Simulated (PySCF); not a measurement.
Geometries of 3 isomers of C4H5FO, from PBE0-D3(BJ)/def2-SVP geometry optimisation, gas phase (PySCF 2.14.0). One conformer each, no zero-point energy, no frequencies.

Question: Which is lowest in electronic energy at this level?
A.
```xyz
11
angstrom
O      2.204    0.427    0.422
C      1.054    0.240    0.161
C     -0.130    1.159   -0.120
C     -1.040   -0.050    0.159
F     -2.003   -0.281   -0.779
C      0.169   -1.000    0.104
H     -0.229    2.070    0.488
H     -0.172    1.428   -1.188
H     -1.518   -0.014    1.151
H      0.231   -1.482   -0.886
H      0.302   -1.762    0.886
```
B.
```xyz
11
angstrom
C     -0.683   -0.874    0.966
C     -0.233    0.003    0.062
C     -1.044    1.183   -0.297
O     -0.692    2.012   -1.100
C      1.084   -0.129   -0.636
F      1.756   -1.246   -0.223
H     -1.655   -0.731    1.449
H     -0.092   -1.750    1.243
H     -2.026    1.260    0.236
H      0.924   -0.179   -1.728
H      1.701    0.765   -0.441
```
C.
```xyz
11
angstrom
C      1.496    0.149   -0.767
C      0.214    0.382   -0.084
C     -0.623    1.047    0.652
F     -0.866    2.128    1.354
C     -1.139   -0.245    0.251
O     -1.220   -1.266    1.199
H      1.340   -0.061   -1.837
H      2.166    1.015   -0.673
H      2.001   -0.728   -0.332
H     -1.912   -0.336   -0.536
H     -1.456   -2.078    0.741
```

Answer: A. That is `O=C1CC(C1)F`, 6.1 kcal/mol below the next.

| SMILES | atoms numbered as above | E (Eh) | relative (kcal/mol) | relative (kJ/mol) | dipole (D) |
| --- | --- | --- | --- | --- | --- |
| O=C1CC(F)C1 | [O:1]=[C:2]1[CH2:3][CH:4]([F:5])[CH2:6]1 | -329.86914 | 0.0 | 0.0 | 1.45 |
| C=C(C=O)CF | [CH2:1]=[C:2]([CH:3]=[O:4])[CH2:5][F:6] | -329.85947 | 6.1 | 25.4 | 1.94 |
| CC1=C(F)[C@@H]1O | [CH3:1][C:2]1=[C:3]([F:4])[C@@H:5]1[OH:6] | -329.80001 | 43.4 | 181.5 | 2.79 |

As drawn, the lowest has a four-membered ring and a C=O bond, which the highest lacks; the highest has a three-membered ring, an O–H bond and a C=C bond outside aromatic rings, which the lowest lacks.

Time and hardware: 3 timed runs behind this (PBE0-D3(BJ)/def2-SVP geometry optimisation; inputs of 11 atoms) needed 17 to 63 s of wall time each, on one thread (processor not recorded).
